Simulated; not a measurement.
## Relative stability

Two relaxed structures of C3H2F (charge +1), singlet (PBE0-D4/def2-TZVP; forces vanish, vibrations not checked).

A:

| atom | x (Å) | y (Å) | z (Å) |
| --- | --- | --- | --- |
| C1 | -0.3511 | 1.0230 | -0.1618 |
| C2 | 0.0777 | -0.2263 | 0.0358 |
| C3 | 0.4705 | -1.3709 | 0.2168 |
| F4 | 0.8625 | -2.5126 | 0.3974 |
| H5 | -0.5433 | 1.3924 | -1.1691 |
| H6 | -0.5162 | 1.6943 | 0.6810 |

B:

| atom | x (Å) | y (Å) | z (Å) |
| --- | --- | --- | --- |
| C1 | -0.2861 | 0.9232 | 0.1626 |
| C2 | 0.1040 | -0.2131 | 0.3314 |
| C3 | 0.5413 | -1.4741 | 0.6083 |
| F4 | 0.7708 | -2.2963 | -0.3175 |
| H5 | 0.7159 | -1.8421 | 1.6225 |
| H6 | -0.6320 | 1.9287 | -0.0019 |

Computed with an electronic-structure code (basis: def2-TZVPP); correlated methods freeze the cores. B3LYP uses VWN-RPA correlation.

Which structure is lower at CCSD(T), and by how much? (To be estimated.)

By the calculation: B, by 15.13 kcal/mol (electronic energy, against the other). By their contacts, A is C₃H₂F ([CH2][C][C][F]), total charge +1 and B is C₃H₂F ([CH][C][CH][F]), total charge +1.

All methods give the same order:

```tsv
method	E(B) − E(A) (kcal/mol)
PBE-D4	-11.91
r2SCAN-D4	-12.96
PBE0-D4	-12.28
B3LYP-D4	-12.88
wB97M-V	-13.86
HF	-14.23
MP2	-16.30
CCSD	-14.99
CCSD(T)	-15.13
```

The T1 diagnostic stays at or below 0.021. The restricted Hartree–Fock reference is unstable towards an unrestricted one at one or more of these structures.

Labels in which every atom is bracketed show which atoms are joined, not bond orders.

For scale, one of the runs: CCSD(T)/def2-TZVPP, 152 basis functions, launched by `dft run in.yaml --threads 2 --pin off --events-out ev --progress --plain --max-ram 4352MiB`. The run took 24 s on 2 CPU threads of an Arm Neoverse V1 (shared host), with 1.1 GiB of host memory at its peak.
